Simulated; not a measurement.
# C4H5NS (SMILES Cc1nccs1): CAM-B3LYP/def2-SVP

What is the energy change on altering one bond length of C4H5NS at CAM-B3LYP/def2-SVP? 

Program for the calculation: unnamed code.

65 further runs of the same task are left out: 65 set aside as unsound or not needed. Runs told in other sessions of the task aren't counted.

### Step 1. The molecule

C4H5NS has 11 atoms, charge 0, and is taken as a singlet. As SMILES, `Cc1nccs1`. The shape is that of a PBE0-D4/def2-TZVP optimisation.

Bond lengths: C1–C2 1.487 Å, C2–N3 1.298 Å, N3–C4 1.364 Å, C4–C5 1.358 Å, C2–S6 1.730 Å, C5–S6 1.707 Å, C1–H7 1.089 Å, C1–H8 1.092 Å, C1–H9 1.093 Å, C4–H10 1.082 Å, C5–H11 1.079 Å. Some angles: C1–C2–N3 124.2°, C1–C2–S6 122.1°, N3–C2–S6 113.7°, C2–N3–C4 111.3°, N3–C4–C5 115.9°, C4–C5–S6 109.3°, C2–S6–C5 89.9°, C2–C1–H7 108.5°, C2–C1–H8 111.5°, C2–C1–H9 111.4°.

### Step 2. The energy at CAM-B3LYP/def2-SVP

The input, molecule.yaml:

```yaml
crystal:
  periodic: [false, false, false]
  atoms:
    - {symbol: C, position_ang: [-0.662820, -0.761290, 1.669770]}
    - {symbol: C, position_ang: [-0.182070, -0.172140, 0.391880]}
    - {symbol: N, position_ang: [1.032700, -0.281240, -0.051200]}
    - {symbol: C, position_ang: [1.184750, 0.360790, -1.245280]}
    - {symbol: C, position_ang: [0.075600, 0.974170, -1.733310]}
    - {symbol: S, position_ang: [-1.221940, 0.738440, -0.648830]}
    - {symbol: H, position_ang: [0.162760, -1.299910, 2.133190]}
    - {symbol: H, position_ang: [-1.489240, -1.456320, 1.504480]}
    - {symbol: H, position_ang: [-1.010630, 0.011020, 2.359900]}
    - {symbol: H, position_ang: [2.150510, 0.351810, -1.733010]}
    - {symbol: H, position_ang: [-0.039610, 1.534670, -2.647590]}
basis:
  gaussian: {orbitals: def2-SVP}
total_charge: 0
hamiltonian: {xc: {name: CAM-B3LYP}}
accuracy: high
output: {orbitals: {seedname: orbitals}}
```

Command:

```
$ dft run molecule.yaml --threads 1 --pin off --max-ram 3480MiB --events-out events.jsonl --progress --plain --runs-dir runs
```

The log of the run:

```text
Warning: RAYON_NUM_THREADS=1 ignored (pool sized by the plan → 1); use --threads N
Functional definition: CAM-B3LYP
  name "CAM-B3LYP"
  parameter alpha = 0.19
  parameter beta = 0.46
  parameter omega = 0.33/bohr
  parameter ac = 0.81
  exchange = (1 - alpha - beta)*b88_x + beta*b88_x_sr(omega) + alpha*exact_x + beta*exact_x_lr(omega)
  correlation = (1 - ac)*vwn5_c + ac*lyp_c
2739 factors; integrals over basis functions are off by at most 8.0e-9 eV
461 factors; integrals over basis functions are off by at most 2.1e-9 eV
mean field evaluation 1: about -16537.4274 eV, gradient 5.1e1 eV
mean field evaluation 2: about -16533.9774 eV, gradient 6.4e1 eV
mean field evaluation 4: about -16543.7611 eV, gradient 3.6e0 eV
mean field evaluation 8: about -16544.0564 eV, gradient 3.5e-1 eV
mean field evaluation 16: about -16544.0568 eV, gradient 5.7e-4 eV
mean field -16544.05678031 eV, -607.9828727121 hartree, gradient 4.5e-8 eV, S^2 0.000000; 0 other end points of the search recorded, 0 dependent functions left out
reference -16544.05680089 eV, -607.9828734682 hartree; 26, 26 occupied and 87, 87 virtual orbitals, 2739 factors
Total energy: -16544.05680089 eV, -607.9828734682 hartree
```

Wall time 18 s (1 thread of Arm Neoverse V1, shared host); peak memory 0.53 GiB.

### Step 3. The distorted shape at the same level

The input, input.yaml:

```yaml
crystal:
  periodic: [false, false, false]
  atoms:
    - {symbol: C, position_ang: [-1.239708, -1.468255, 3.203205]}
    - {symbol: C, position_ang: [-0.182070, -0.172140, 0.391880]}
    - {symbol: N, position_ang: [1.032700, -0.281240, -0.051200]}
    - {symbol: C, position_ang: [1.184750, 0.360790, -1.245280]}
    - {symbol: C, position_ang: [0.075600, 0.974170, -1.733310]}
    - {symbol: S, position_ang: [-1.221940, 0.738440, -0.648830]}
    - {symbol: H, position_ang: [-0.414128, -2.006875, 3.666625]}
    - {symbol: H, position_ang: [-2.066128, -2.163285, 3.037915]}
    - {symbol: H, position_ang: [-1.587518, -0.695945, 3.893335]}
    - {symbol: H, position_ang: [2.150510, 0.351810, -1.733010]}
    - {symbol: H, position_ang: [-0.039610, 1.534670, -2.647590]}
basis:
  gaussian: {orbitals: def2-SVP}
hamiltonian: {xc: {name: CAM-B3LYP}}
accuracy: high
output: {orbitals: {seedname: orbitals}}
```

Command:

```
$ dft run input.yaml --threads 1 --pin off --max-ram 3480MiB --events-out events.jsonl --progress --plain --runs-dir runs
```

The log of the run (excerpt; [...] marks lines left out):

```text
Warning: RAYON_NUM_THREADS=1 ignored (pool sized by the plan → 1); use --threads N
[... 8 set-up lines as earlier in the session ...]
2660 factors; integrals over basis functions are off by at most 9.2e-9 eV
508 factors; integrals over basis functions are off by at most 2.1e-9 eV
mean field evaluation 1: about -16528.1309 eV, gradient 5.8e1 eV
mean field evaluation 2: about -16512.5721 eV, gradient 9.5e1 eV
mean field evaluation 4: about -16537.3844 eV, gradient 9.4e0 eV
mean field evaluation 8: about -16537.6157 eV, gradient 3.2e-1 eV
mean field evaluation 16: about -16537.8855 eV, gradient 7.8e-4 eV
mean field -16537.88549444 eV, -607.7560821393 hartree, gradient 9.3e-8 eV, S^2 0.000000; 0 other end points of the search recorded, 0 dependent functions left out
reference -16537.88551697 eV, -607.7560829671 hartree; 26, 26 occupied and 87, 87 virtual orbitals, 2660 factors
Total energy: -16537.88551697 eV, -607.7560829671 hartree
```

Run time: 18 s. Hardware: 1 thread of Arm Neoverse V1, shared host; peak memory 0.5 GiB.

### Step 4. What came out

At CAM-B3LYP/def2-SVP:

```
                                                         quantity          value
                                        first shape: total energy  -607.98287 Eh
                                         first shape: HOMO energy       -8.18 eV
                                         first shape: LUMO energy        0.69 eV
                                       first shape: HOMO–LUMO gap        8.87 eV
                                    distorted shape: total energy  -607.75608 Eh
                                     distorted shape: HOMO energy       -7.47 eV
                                     distorted shape: LUMO energy       -3.05 eV
                                   distorted shape: HOMO–LUMO gap        4.42 eV
energy change with the C1–C2 bond stretched from 1.487 to 3.271 Å       6.171 eV
```

What this shows: With the C1–C2 bond stretched from 1.487 to 3.271 Å the energy rises by 6.17 eV (142 kcal/mol). The first shape isn't relaxed at this level, so the change isn't measured from a minimum. A restricted reference can't describe the breaking bond well at this length.
